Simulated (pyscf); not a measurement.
HO–GeH₂–F -> F–GeH: [singlet] + H₂O, a 1,1-elimination (singlet surface; Ge–O, Ge–H broken, H–O formed). Optimised with ωB97X-D3(BJ)/def2-SVP in PySCF. Correlated levels are frozen-core, on RHF or UHF. ΔMP2 is the change of the MP2 total energy from the triple- to the quadruple-zeta basis. Energies in kcal/mol from the reactant's lowest minimum found.

Small-basis levels: PySCF, no dispersion term, spherical d functions. 

Q: In single points HF/3-21G puts the saddle at 84.8 kcal/mol and the reaction energy at +58.2 kcal/mol. Should these be trusted to within a few kcal/mol? Compare with CCSD(T)/def2-TZVPP + ΔMP2(QZVPP).

A: CCSD(T)/def2-TZVPP + ΔMP2(QZVPP) gives ΔE‡ = 62.8 kcal/mol and ΔE = +37.8 kcal/mol. HF/3-21G lies 22.0 kcal/mol over it in the barrier and 20.4 kcal/mol over it in the reaction energy, so on this step it does not hold to within 3.0 kcal/mol. CCSD(T)/def2-TZVPP + ΔMP2(QZVPP) has limits of its own. On the product side the descent ends in an adduct with a Ge–O contact, 16.4 kcal/mol under the separated species and 40.4 kcal/mol under the saddle at ωB97X-D3(BJ)/def2-TZVP. What is counted as broken (Ge–O) persists as a longer contact in the product adduct; parting that adduct is a step of its own. One saddle was located; it need not be the lowest between these sides. The CCSD(T) − MP2 part came from the unnamed code, without density fitting, on the same reference. The frozen core leaves the outer d or s,p core shells of the metals and heavy elements correlated in the MP2 and CC values, and def2-TZVPP describes them poorly, which can shift differences by a few kcal/mol. In the def2 sets elements up to Kr have no core potential.
